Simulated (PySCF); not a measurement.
**HOMO energy and vertical ionisation energy**

ωB97X-D3(BJ)/ma-def2-TZVP single points (PySCF) on relaxed neutral molecules. The ionisation energy is the difference of two SCF energies at the neutral's structure.

| molecule | −ε(HOMO) / eV | vertical ionisation energy / eV |
| --- | --- | --- |
| 3-pyrroline, `C1=CCNC1` (C4H7N) | 8.46 | 8.40 |
| 1-pyrroline, `C1=NCCC1` (C4H7N) | 9.97 | ? |
| `C/C=C/C#N` (C4H5N) | 10.25 | 10.20 |
| 2H-azirine, `C1=NC1` (C2H3N) | 10.50 | 10.69 |
| `C#CC#N` (C3HN) | 11.36 | 11.54 |
| hydrogen cyanide, `C#N` (CHN) | 12.99 | 13.67 |

Problem. Fit a straight line to the complete rows and predict the ionisation energy of `C1=NCCC1` (C4H7N).

Solution. IE = -1.559 + 1.163·(−ε) (5 points, rms 0.12 eV, correlation 0.998). At 9.97 this gives 10.04 eV; the calculation itself gave 9.75 eV, so the fit is off by 0.29.

(1-pyrroline) Hardware: 1 thread of Arm Neoverse V2, shared with other jobs. Command: `OMP_NUM_THREADS=1 python redox_run.py task.json out`. Structures, frequencies and single points: 11 min.
